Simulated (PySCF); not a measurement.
## Partners of bromide

Gas-phase complexes of bromide (charge -1), each in one structure from a short search with a few starts, optimised by PBE0-D3(BJ)/def2-SVPD or PBE0-D3(BJ)/def2-TZVPD; other ways of binding may lie lower. Energies in kcal/mol, wB97M-D3(BJ)/def2-TZVPD, counterpoise-corrected (PySCF): interaction is complex less parts frozen as they stand in it, binding adds what it costs to deform them. Contacts are written partner···bromide; electrostatic, Pauli and orbital are terms of the uncorrected same energy, whose rest is dispersion or correlation.

1 other partner is left out, for which the search missed the form known or expected to bind best.

Frequency runs check only 4 of the 7 structures; these show no clear imaginary mode.

Q: Order these partners of bromide by binding energy, strongest first: selenium difluoride, bromine, borane, fluorosilane, beryllium hydride, phosphorus trifluoride, fluoroform.

A: beryllium hydride (-34.4), borane (-28.4), selenium difluoride (-26.2), bromine (-25.4), fluorosilane (-15.3), fluoroform (-13.1), phosphorus trifluoride (-11.3).
```json
{"partner": "beryllium hydride", "contact": "Be···Br", "distance (Å)": "2.18", "binding": "-34.4", "interaction": "-49.4", "electrostatic": "-55.2", "Pauli": "50.8", "orbital": "-44.1"}
{"partner": "borane", "contact": "B···Br", "distance (Å)": "2.15", "binding": "-28.4", "interaction": "-42.2", "electrostatic": "-52.2", "Pauli": "80.5", "orbital": "-69.5"}
{"partner": "selenium difluoride", "contact": "Se···Br", "distance (Å)": "2.64", "binding": "-26.2", "interaction": "-33.2", "electrostatic": "-64.6", "Pauli": "81.4", "orbital": "-49.3"}
{"partner": "bromine", "contact": "Br···Br", "distance (Å)": "2.57", "binding": "-25.4", "interaction": "-36.2", "electrostatic": "-62.0", "Pauli": "95.5", "orbital": "-69.1"}
{"partner": "fluorosilane", "contact": "Si···Br", "distance (Å)": "2.74", "binding": "-15.3", "interaction": "-23.6", "electrostatic": "-42.8", "Pauli": "50.4", "orbital": "-30.1"}
{"partner": "fluoroform", "contact": "H···Br", "distance (Å)": "2.41", "binding": "-13.1", "interaction": "-13.6", "electrostatic": "-18.1", "Pauli": "12.4", "orbital": "-7.3"}
{"partner": "phosphorus trifluoride", "contact": "P···Br", "distance (Å)": "2.82", "binding": "-11.3", "interaction": "-18.2", "electrostatic": "-41.6", "Pauli": "50.9", "orbital": "-26.4"}
```

Run times: 11 timed runs behind this (inputs of 3 to 6 atoms) needed 4.1 s to 5.2 min of wall time each (median 42 s), on one thread of various AMD EPYC, Arm Neoverse and Intel Xeon processors. The hosts were shared, so the times are rough.
